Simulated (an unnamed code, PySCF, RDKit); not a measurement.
H2O (SMILES O) and C2H2 (SMILES C#C) are pulled apart as rigid monomers along the line of their centres of mass, from the B3LYP-D3(BJ)/def2-TZVP minimum. Starting geometry (charge 0, multiplicity 1):
```json
[
 {"atom": "O", "x (Å)": "0.0845", "y (Å)": "-0.3113", "z (Å)": "-0.1099"},
 {"atom": "H", "x (Å)": "0.9437", "y (Å)": "-0.1383", "z (Å)": "-0.5090"},
 {"atom": "H", "x (Å)": "-0.5401", "y (Å)": "0.2448", "z (Å)": "-0.5874"},
 {"atom": "C", "x (Å)": "-0.0501", "y (Å)": "-0.1227", "z (Å)": "3.1020"},
 {"atom": "C", "x (Å)": "-0.0834", "y (Å)": "0.0229", "z (Å)": "4.2910"},
 {"atom": "H", "x (Å)": "-0.0188", "y (Å)": "-0.2459", "z (Å)": "2.0399"},
 {"atom": "H", "x (Å)": "-0.1140", "y (Å)": "0.1477", "z (Å)": "5.3456"}
]
```

Interaction energies with rigid monomers; basis-set methods are counterpoise corrected unless marked otherwise.

Correlated levels freeze the cores. Rows in 6-31G* carry no dispersion term and start afresh at each structure (6-31G* with six Cartesian d functions).

The values were computed with the unnamed code (Gaussian orbitals); PySCF for 6-31G* rows, the dispersion terms; RDKit for the force fields.

| O1···H6 (Å) | UFF (meV) | HF/6-31G* (no counterpoise) (meV) | PBE0-D3(BJ)/def2-TZVPPD (meV) | SCS-MP2/aug-cc-pVTZ (meV) | CCSD(T)/aug-cc-pVTZ (meV) |
|---|---|---|---|---|---|
| 1.94 | 763.6 | -100.2 | -108.3 | -54.0 | -79.5 |
| 2.15 | 182.6 | -140.8 | -132.9 | -97.5 | -115.7 |
| 2.48 | 12.4 | -134.8 | -118.4 | -98.0 | … |
| 3.01 | -9.4 | … | -74.3 | -64.5 | -68.9 |
| 3.88 | -4.0 | -38.3 | -32.6 | -29.5 | -30.6 |

Problem. Some entries are withheld; supply them.

Solution. 
- 2.48, CCSD(T)/aug-cc-pVTZ (meV): -108.8
- 3.01, HF/6-31G* (no counterpoise) (meV): -94.8

The unnamed code is a quantum-chemistry and plane-wave program.
